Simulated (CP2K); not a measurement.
# SiNH5 (SMILES [SiH3]N): BLYP-D3(BJ)/DZVP-MOLOPT-SR-GTH (core potential)

What is the energy change on altering one bond length of SiNH5 at BLYP-D3(BJ)/DZVP-MOLOPT-SR-GTH (core potential)? 

The calculation is run with CP2K 2026.2.

### Step 1. The system as given

The species is SiNH5 (7 atoms), meant as a singlet with charge 0. SMILES: `[SiH3]N`. The shape is that of a PBE0-D4/def2-TZVP optimisation.

Bond lengths: Si1–N2 1.720 Å, Si1–H3 1.486 Å, Si1–H4 1.486 Å, Si1–H5 1.494 Å, N2–H6 1.007 Å, N2–H7 1.007 Å. Angles: Si1–N2–H6 119.6°, Si1–N2–H7 119.6°, N2–Si1–H3 107.9°, N2–Si1–H4 107.9°, N2–Si1–H5 116.0°, H6–N2–H7 110.7°, H3–Si1–H4 110.5°, H3–Si1–H5 107.3°, H4–Si1–H5 107.3°.

### Step 2. The energy at BLYP-D3(BJ)/DZVP-MOLOPT-SR-GTH (core potential)

File gas.inp:

```
&GLOBAL
  PROJECT_NAME gas
  RUN_TYPE ENERGY
  PRINT_LEVEL MEDIUM
&END GLOBAL

&FORCE_EVAL
  METHOD QUICKSTEP
  &DFT
    BASIS_SET_FILE_NAME BASIS_MOLOPT
    POTENTIAL_FILE_NAME GTH_POTENTIALS
    CHARGE 0
    MULTIPLICITY 1
    &QS
      METHOD GPW
      EPS_DEFAULT 1.0E-10
    &END QS
    &MGRID
      CUTOFF 400
      REL_CUTOFF 50
      NGRIDS 4
    &END MGRID
    &POISSON
      PERIODIC NONE
      POISSON_SOLVER MULTIPOLE
    &END POISSON
    &SCF
      SCF_GUESS ATOMIC
      EPS_SCF 1.0E-06
      MAX_SCF 80
      ADDED_MOS 3
      &DIAGONALIZATION
        ALGORITHM STANDARD
      &END DIAGONALIZATION
      &MIXING
        METHOD BROYDEN_MIXING
        ALPHA 0.2
        NBUFFER 4
      &END MIXING
    &END SCF
    &XC
      &XC_FUNCTIONAL BLYP
      &END XC_FUNCTIONAL
      &VDW_POTENTIAL
        POTENTIAL_TYPE PAIR_POTENTIAL
        &PAIR_POTENTIAL
          TYPE DFTD3(BJ)
          PARAMETER_FILE_NAME dftd3.dat
          REFERENCE_FUNCTIONAL BLYP
          R_CUTOFF 15
        &END PAIR_POTENTIAL
      &END VDW_POTENTIAL
    &END XC
    &PRINT
      &MOMENTS
        PERIODIC F
        REFERENCE COM
        MAX_MOMENT 1
      &END MOMENTS
      &MO ON
        ENERGIES T
        OCCUPATION_NUMBERS T
        NDIGITS 6
        &EACH
          QS_SCF 0
        &END EACH
        ADD_LAST NUMERIC
      &END MO
      &HIRSHFELD OFF
      &END HIRSHFELD
    &END PRINT
  &END DFT
  &SUBSYS
    &CELL
      ABC [angstrom] 10.4 9.9 10
      PERIODIC NONE
    &END CELL
    &COORD
      Si    -0.413010    -0.292700    -0.422350
      N      0.611760     0.348670     0.801280
      H     -0.018320    -1.706330    -0.653330
      H     -1.813170    -0.217090     0.068940
      H     -0.367930     0.402730    -1.743970
      H      0.391580     1.238230     1.219480
      H      1.609100     0.226510     0.729930
    &END COORD
    &TOPOLOGY
      &CENTER_COORDINATES
      &END CENTER_COORDINATES
    &END TOPOLOGY
    &KIND Si
      BASIS_SET DZVP-MOLOPT-SR-GTH-q4
      POTENTIAL GTH-BLYP-q4
    &END KIND
    &KIND N
      BASIS_SET DZVP-MOLOPT-SR-GTH-q5
      POTENTIAL GTH-BLYP-q5
    &END KIND
    &KIND H
      BASIS_SET DZVP-MOLOPT-SR-GTH-q1
      POTENTIAL GTH-BLYP-q1
    &END KIND
  &END SUBSYS
&END FORCE_EVAL
```

Run with:

```sh
$ OMP_NUM_THREADS=1 cp2k.psmp -i gas.inp -o gas.out
```

Output:

```text
CP2K| version string:                                       CP2K version 2026.2
[...]
 GLOBAL| Method name                                                        CP2K
[...]
 GLOBAL| Run type                                                         ENERGY
[...]
 DFT| Spin restricted Kohn-Sham (RKS) calculation                            RKS
 DFT| Multiplicity                                                             1
[...]
 DFT| Charge                                                                   0
[...]
 FUNCTIONAL| BECKE88:
 FUNCTIONAL| LYP:
[...]
 QS| Method:                                                                 GPW
[...]
 QS| Density cutoff [a.u.]:                                                200.0
[...]
 QS| Relative density cutoff [a.u.]:                                        25.0
[...]
                             - Atoms:                                          7
[...]
                             - Spherical basis functions:                     51
[...]
 Number of electrons:                                                         14
[...]
     1 NoMix/Diag. 0.20E+00    0.8     1.17608859       -16.1243343665 -1.61E+01
[...]
    24 Broy./Diag. 0.20E+00    1.0     0.00000084       -16.8060760792  1.88E-06
  *** SCF run converged in    24 steps ***
[...]
  Overlap energy of the core charge distribution:               0.00000023394089
  Self energy of the core charge distribution:                -42.24176660905011
  Core Hamiltonian energy:                                     12.19670328323776
  Hartree energy:                                              18.76207992338089
  Exchange-correlation energy:                                 -5.51557202827564
  Dispersion energy:                                           -0.00752088240774
  Total energy:                                               -16.80607607917394
[...]
                     Mulliken Population Analysis
 #  Atom  Element  Kind  Atomic population                           Net charge
       1     Si       1          4.016253                             -0.016253
       2     N        2          5.287745                             -0.287745
       3     H        3          0.966996                              0.033004
       4     H        3          0.967144                              0.032856
       5     H        3          0.969511                              0.030489
       6     H        3          0.896123                              0.103877
       7     H        3          0.896228                              0.103772
 # Total charge                             14.000000                 -0.000000
[...]
  Dipole moment [Debye]
    X=  0.7937030E+00 Y=  0.8715575E+00 Z=  0.1598063E+00  Total=      1.1895861
 ENERGY| Total FORCE_EVAL ( QS ) energy [hartree]            -16.806076079173945
[...]
```

It took 26 s on 1 thread of Arm Neoverse V1, shared host; peak memory 1.2 GiB.

### Step 3. The distorted shape, same level

File gas.inp:

```
&FORCE_EVAL
    METHOD QUICKSTEP
    &DFT
        BASIS_SET_FILE_NAME BASIS_MOLOPT
        POTENTIAL_FILE_NAME GTH_POTENTIALS
        &QS
            METHOD GPW
            EPS_DEFAULT 1.0E-10
        &END QS
        &MGRID
            CUTOFF 400
            REL_CUTOFF 50
            NGRIDS 4
        &END MGRID
        &POISSON
            PERIODIC NONE
            POISSON_SOLVER MULTIPOLE
        &END POISSON
        &SCF
            SCF_GUESS ATOMIC
            EPS_SCF 1.0E-06
            MAX_SCF 40
            &OT
                MINIMIZER DIIS
                PRECONDITIONER FULL_ALL
            &END OT
            &OUTER_SCF
                EPS_SCF 1.0E-06
                MAX_SCF 5
            &END OUTER_SCF
        &END SCF
        &XC
            &XC_FUNCTIONAL BLYP
            &END XC_FUNCTIONAL
            &VDW_POTENTIAL
                POTENTIAL_TYPE PAIR_POTENTIAL
                &PAIR_POTENTIAL
                    TYPE DFTD3(BJ)
                    PARAMETER_FILE_NAME dftd3.dat
                    REFERENCE_FUNCTIONAL BLYP
                    R_CUTOFF 15
                &END PAIR_POTENTIAL
            &END VDW_POTENTIAL
        &END XC
        &PRINT
            &MOMENTS
                PERIODIC F
                REFERENCE COM
                MAX_MOMENT 1
            &END MOMENTS
            &MO_CUBES
                NLUMO 3
                NHOMO -1
                WRITE_CUBE F
            &END MO_CUBES
            &HIRSHFELD OFF
            &END HIRSHFELD
        &END PRINT
    &END DFT
    ! structure
    &SUBSYS
        &CELL
            ABC 10.4 10.7 10.3
            PERIODIC NONE
        &END CELL
        &COORD
            Si     4.889025     4.935513     4.822609
            N      5.913795     5.576883     6.046239
            H      5.283715     3.521883     4.591629
            H      3.488865     5.011123     5.313899
            H      4.934105     5.630943     3.500989
            H      5.517465     7.178117     6.799011
            H      6.911135     5.454723     5.974889
        &END COORD
        &KIND Si
            BASIS_SET DZVP-MOLOPT-SR-GTH-q4
            POTENTIAL GTH-BLYP-q4
        &END KIND
        &KIND N
            BASIS_SET DZVP-MOLOPT-SR-GTH-q5
            POTENTIAL GTH-BLYP-q5
        &END KIND
        &KIND H
            BASIS_SET DZVP-MOLOPT-SR-GTH-q1
            POTENTIAL GTH-BLYP-q1
        &END KIND
    &END SUBSYS
&END FORCE_EVAL

&GLOBAL
    PROJECT_NAME gas
    RUN_TYPE ENERGY
    PRINT_LEVEL MEDIUM
&END GLOBAL
```

Run with:

```sh
$ OMP_NUM_THREADS=1 cp2k.psmp -i gas.inp -o gas.out
```

Output (excerpt; [...] marks lines left out):

```text
CP2K| version string:                                       CP2K version 2026.2
[...]
 GLOBAL| Method name                                                        CP2K
[...]
 GLOBAL| Run type                                                         ENERGY
[...]
 DFT| Spin restricted Kohn-Sham (RKS) calculation                            RKS
 DFT| Multiplicity                                                             1
[...]
 DFT| Charge                                                                   0
[...]
 FUNCTIONAL| BECKE88:
 FUNCTIONAL| LYP:
[...]
 QS| Method:                                                                 GPW
[...]
 QS| Density cutoff [a.u.]:                                                200.0
[...]
 QS| Relative density cutoff [a.u.]:                                        25.0
[...]
                             - Atoms:                                          7
[...]
                             - Spherical basis functions:                     51
[...]
 Number of electrons:                                                         14
[...]
     1 OT DIIS     0.15E+00    1.2     0.21337345       -15.4533003435 -1.55E+01
[...]
    27 OT DIIS     0.15E+00    1.2     0.00000078       -16.6705674026 -4.04E-11
  *** SCF run converged in    27 steps ***
[...]
  Overlap energy of the core charge distribution:               0.00000013115083
  Self energy of the core charge distribution:                -42.24176660905011
  Core Hamiltonian energy:                                     11.80682607683063
  Hartree energy:                                              19.12725896287629
  Exchange-correlation energy:                                 -5.35467732600222
  Dispersion energy:                                           -0.00820863841066
  Total energy:                                               -16.67056740260524
[...]
                     Mulliken Population Analysis
 #  Atom  Element  Kind  Atomic population                           Net charge
       1     Si       1          3.986847                              0.013153
       2     N        2          5.508853                             -0.508853
       3     H        3          0.964508                              0.035492
[...]
  Dipole moment [Debye]
    X=  0.6387114E+00 Y=  0.1203112E+01 Z=  0.3084759E+00  Total=      1.3966342
[...]
 HOMO - LUMO gap [eV] :    2.365153
 ENERGY| Total FORCE_EVAL ( QS ) energy [hartree]            -16.670567402605236
[...]
```

It took 35 s on 1 thread of Arm Neoverse V1, shared host; peak memory 0.88 GiB.

### Step 4. What came out

At BLYP-D3(BJ)/DZVP-MOLOPT-SR-GTH (core potential):

| quantity | value |
| --- | --- |
| first shape: total energy | -16.80608 Eh |
| first shape: dipole moment | 1.19 D |
| first shape: HOMO energy | -5.86 eV |
| first shape: LUMO energy | 0.35 eV |
| first shape: HOMO–LUMO gap | 6.22 eV |
| first shape: dispersion energy | -19.75 kJ/mol |
| distorted shape: total energy | -16.67057 Eh |
| distorted shape: dipole moment | 1.40 D |
| distorted shape: HOMO energy | -5.59 eV |
| distorted shape: LUMO energy | -3.22 eV |
| distorted shape: HOMO–LUMO gap | 2.37 eV |
| distorted shape: dispersion energy | -21.55 kJ/mol |
| energy change with the N2–H6 bond stretched from 1.007 to 1.813 Å | 3.687 eV |

One bond (distorted shape) is far stretched, which a spin-restricted single reference describes badly; a broken-symmetry solution may lie lower. With the N2–H6 bond stretched from 1.007 to 1.813 Å the energy rises by 3.69 eV (356 kJ/mol). The first shape isn't relaxed at this level, so the change isn't measured from a minimum. A restricted reference can't describe the breaking bond well at this length.
